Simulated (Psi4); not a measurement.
**[SiPH4]− (SMILES [SiH2-]P): CEPA(0)/jun-cc-pVDZ**

What is the energy change on altering one bond length of [SiPH4]− at CEPA(0)/jun-cc-pVDZ? 

The results are computed with Psi4 1.11.

**1. The molecule**

[SiPH4]− has 6 atoms, charge -1, and is taken as a singlet. SMILES: `[SiH2-]P`. The shape is that of a GFN2-xTB optimisation. This is one conformer, not always the lowest.

Bond lengths: Si1–P2 2.225 Å, Si1–H3 1.503 Å, Si1–H4 1.503 Å, P2–H5 1.375 Å, P2–H6 1.375 Å. Angles: Si1–P2–H5 94.0°, Si1–P2–H6 94.1°, P2–Si1–H3 96.4°, P2–Si1–H4 96.5°, H5–P2–H6 91.3°, H3–Si1–H4 96.7°.

**2. A single-point energy at CEPA(0)/jun-cc-pVDZ**

File h4psi.py:

```python
import psi4

psi4.set_memory('1600 MB')
psi4.set_num_threads(1)
psi4.core.set_output_file('psi4.out', False)

mol = psi4.geometry("""
-1 1
Si     0.357650    -1.019850    -0.132620
P     -0.355230     1.071380     0.132600
H     -0.387090    -1.600590     1.036860
H     -0.642080    -1.408110    -1.185860
H      0.407400     1.565440    -0.899820
H      0.619350     1.391730     1.048840
units angstrom
""")

psi4.set_options({
    'scf_type': 'pk',
})

energy_value, wavefunction = psi4.energy("cepa(0)/jun-cc-pVDZ", return_wfn=True)
print(f'total energy {energy_value:.8f} hartree = {energy_value * 27.211386:.5f} eV')
```

Launch:

```
$ python h4psi.py
```

psi4.out:

```text
[...]
  Running in c1 symmetry.
[...]
  Nuclear repulsion =   83.574544087149334
[...]
  Multiplicity = 1
[...]
  Nalpha       = 17
  Nbeta        = 17
[...]
    Number of basis functions: 64
[...]
   @RHF iter   1:  -631.89294270378605   -4.10695e-01   4.05962e-03 DIIS/ADIIS
[...]
   @RHF iter  11:  -631.96853806124454   -6.48015e-12   7.58872e-09 DIIS
[...]
    Orbital Energies [Eh]
    ---------------------
    Doubly Occupied:
       1A    -79.742835     2A    -68.543404     3A     -7.289739
       4A     -5.892322     5A     -5.184140     6A     -5.183310
       7A     -5.182032     8A     -3.997177     9A     -3.996667
      10A     -3.995310    11A     -0.678447    12A     -0.463440
      13A     -0.353433    14A     -0.245868    15A     -0.244027
      16A     -0.198142    17A     -0.064572
[...]
  @RHF Final Energy:  -631.96853806124454
   => Energetics <=
    Nuclear Repulsion Energy =             83.5745440871493344
    One-Electron Energy =               -1048.5764371486031905
    Two-Electron Energy =                 333.0333550002093261
    Total Energy =                       -631.9685380612445442
[...]
 Multipole Moments:
 ------------------------------------------------------------------------------------
     Multipole            Electronic (a.u.)      Nuclear  (a.u.)        Total (a.u.)
 ------------------------------------------------------------------------------------
 L = 1.  Multiply by 2.5417464519 to convert [e a0] to [Debye]
 Dipole X            :         -0.7849800            0.3776105           -0.4073695
 Dipole Y            :          2.4938214           -1.2645816            1.2292398
 Dipole Z            :          0.2986282           -0.1428416            0.1557865
 Magnitude           :                                                    1.3043197
[...]
      * SCS-MP2 total energy:                 -632.230949987045
[...]
      * MP2 total energy:                     -632.224015170571
[...]
```

On the terminal:

```text
total energy -632.27904463 hartree = -17205.18914 eV
```

Wall time 16 s (1 thread of Intel Xeon Platinum 8223CL at 3.00GHz (Skylake/Cascade Lake), shared host); peak memory 0.31 GiB.

**3. The distorted shape**

File input.inp:

```
memory 1.6 GB

molecule {
  -1 1
  Si     0.428942    -1.228986    -0.159144
  P     -0.355230     1.071380     0.132600
  H     -0.315798    -1.809726     1.010336
  H     -0.570788    -1.617246    -1.212384
  H      0.407400     1.565440    -0.899820
  H      0.619350     1.391730     1.048840
  units angstrom
}

set reference rhf
set scf_type pk

e_tot, wfn = energy("cepa(0)/jun-cc-pVDZ", return_wfn=True)
```

Launch:

```
$ psi4 input.inp input.out -n 1
```

input.out:

```text
[...]
  Running in c1 symmetry.
[...]
  Nuclear repulsion =   78.280940913040624
[...]
  Multiplicity = 1
[...]
  Nalpha       = 17
  Nbeta        = 17
[...]
    Number of basis functions: 64
[...]
   @RHF iter   1:  -631.90851968167476   -6.10672e-01   3.76426e-03 ADIIS/DIIS
[...]
   @RHF iter  11:  -631.97489985601294   -9.89075e-12   7.68434e-09 DIIS
[...]
    Orbital Energies [Eh]
    ---------------------
    Doubly Occupied:
       1A    -79.746196     2A    -68.559214     3A     -7.290312
       4A     -5.904837     5A     -5.184884     6A     -5.183962
       7A     -5.182480     8A     -4.009235     9A     -4.009068
      10A     -4.007706    11A     -0.660932    12A     -0.465055
      13A     -0.346195    14A     -0.252514    15A     -0.237993
      16A     -0.182129    17A     -0.073514
[...]
  @RHF Final Energy:  -631.97489985601294
   => Energetics <=
    Nuclear Repulsion Energy =             78.2809409130406237
    One-Electron Energy =               -1037.9192285313313278
    Two-Electron Energy =                 327.6633877622778641
    Total Energy =                       -631.9748998560128257
[...]
 Multipole Moments:
 ------------------------------------------------------------------------------------
     Multipole            Electronic (a.u.)      Nuclear  (a.u.)        Total (a.u.)
 ------------------------------------------------------------------------------------
 L = 1.  Multiply by 2.5417464519 to convert [e a0] to [Debye]
 Dipole X            :         -0.7267190            0.4160212           -0.3106978
 Dipole Y            :          2.3947918           -1.3772598            1.0175320
 Dipole Z            :          0.2833875           -0.1571322            0.1262553
 Magnitude           :                                                    1.0713752
[...]
      * SCS-MP2 total energy:                 -632.236451667146
[...]
      * MP2 total energy:                     -632.228761749323
[...]
```

It took 17 s on 1 thread of Intel Xeon Platinum 8223CL at 3.00GHz (Skylake/Cascade Lake), shared host; peak memory 0.39 GiB.

**4. Results**

At CEPA(0)/jun-cc-pVDZ:

| quantity | value |
| --- | --- |
| first shape: total energy | -632.27904 Eh |
| first shape: HOMO energy (Hartree–Fock orbitals) | -1.76 eV |
| first shape: LUMO energy (Hartree–Fock orbitals) | 4.53 eV |
| first shape: HOMO–LUMO gap (to an unbound level, set by the basis) | 6.29 eV |
| first shape: correlation energy | -310.5 mEh |
| distorted shape: total energy | -632.28527 Eh |
| distorted shape: HOMO energy (Hartree–Fock orbitals) | -2.00 eV |
| distorted shape: LUMO energy (Hartree–Fock orbitals) | 4.52 eV |
| distorted shape: HOMO–LUMO gap (to an unbound level, set by the basis) | 6.52 eV |
| distorted shape: correlation energy | -310.4 mEh |
| energy change with the Si1–P2 bond stretched from 2.225 to 2.448 Å | -0.170 eV |

**Reading.** With the Si1–P2 bond stretched from 2.225 to 2.448 Å the energy falls by 0.17 eV (16.4 kJ/mol). The first shape isn't relaxed at this level, so the change isn't measured from a minimum.
